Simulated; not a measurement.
A nudged elastic band was laid between two geometries of C2H6FNO2 (12 atoms, charge 0, multiplicity 1).

Computed with an electronic-structure code, RKS BLYP-D4/def2-SVP.

```yaml
movable_images: 5
climbing_image: yes
spring: 5.0 eV/Å²
optimiser: quadratic models (default)
start_path: IDPP
force_threshold: 0.05 eV/Å
iteration_limit: 60
end_points: relaxed
```

Initial state:

```xyz
12
Properties=species:S:1:pos:R:3
N -1.398 0.140 0.537
C 0.024 -0.135 0.597
O 0.699 1.012 1.017
F 0.194 -1.178 1.525
C 0.682 -0.576 -0.725
O 0.463 0.408 -1.730
H -1.588 0.618 -0.357
H -1.922 -0.745 0.525
H 0.083 1.463 1.633
H 0.211 -1.518 -1.068
H 1.763 -0.775 -0.538
H 0.866 1.230 -1.382
```

Final state:

```xyz
12
Properties=species:S:1:pos:R:3
N -1.435 -0.238 0.253
C -0.028 -0.265 0.514
O 0.534 0.926 1.048
F 0.221 -1.298 1.431
C 0.760 -0.541 -0.779
O 0.560 0.507 -1.721
H -1.609 0.362 -0.563
H -1.976 0.109 1.055
H -0.022 1.217 1.798
H 0.384 -1.478 -1.231
H 1.828 -0.680 -0.499
H 0.860 1.323 -1.271
```

Question: What changes between the two ends?

Answer: No bond is made or broken. The height of N1 over the plane of its neighbours goes from 0.40 to -0.36 Å.

Question: What energy profile does the band end with?

Answer: The run converged. The highest image is number 3 of 0 to 6, 0.211 eV above the first end and 0.096 eV above the last; the last end lies 0.115 eV above the first. A vibrational analysis at the climbing image gives one clearly imaginary mode, 544i cm⁻¹: a first-order saddle point.

| image | path coordinate (Å) | energy (eV) | height of N1 over the plane of its neighbours (Å) |
| --- | --- | --- | --- |
| 0 | 0.00 | 0.000 | 0.40 |
| 1 | 0.36 | 0.023 | 0.38 |
| 2 | 0.73 | 0.083 | 0.31 |
| 3 | 1.09 | 0.211 | -0.02 |
| 4 | 1.30 | 0.165 | -0.21 |
| 5 | 1.50 | 0.121 | -0.34 |
| 6 | 1.71 | 0.115 | -0.36 |

Question: What is the geometry of the highest image?

Answer: 
```xyz
12
Properties=species:S:1:pos:R:3:forces:R:3
N -1.390 -0.061 0.309 0.04 -0.01 0.03
C -0.003 -0.225 0.528 0.00 -0.01 -0.01
O 0.640 0.906 1.100 0.00 0.00 0.01
F 0.165 -1.307 1.415 0.01 0.01 -0.01
C 0.770 -0.520 -0.770 0.00 0.00 0.00
O 0.581 0.539 -1.703 0.00 0.00 0.00
H -1.696 0.357 -0.566 -0.01 0.00 0.00
H -2.054 -0.312 1.036 -0.03 0.01 -0.01
H -0.033 1.352 1.653 0.00 0.00 0.00
H 0.371 -1.446 -1.226 0.00 0.00 0.00
H 1.839 -0.682 -0.504 0.00 0.00 0.00
H 0.886 1.345 -1.236 0.00 0.00 0.00
```

Question: What are the harmonic wavenumbers there?

Answer: 544i, 123, 225, 247, 340, 378, 413, 502, 523, 542, 592, 807, 876, 944, 1029, 1068, 1130, 1158, 1223, 1329, 1363, 1401, 1435, 1499, 2927, 3043, 3520, 3614, 3644, 3662 cm⁻¹.

Run time: 85 s on 2 threads of Arm Neoverse V1, on a shared host, peak memory 0.15 GiB.
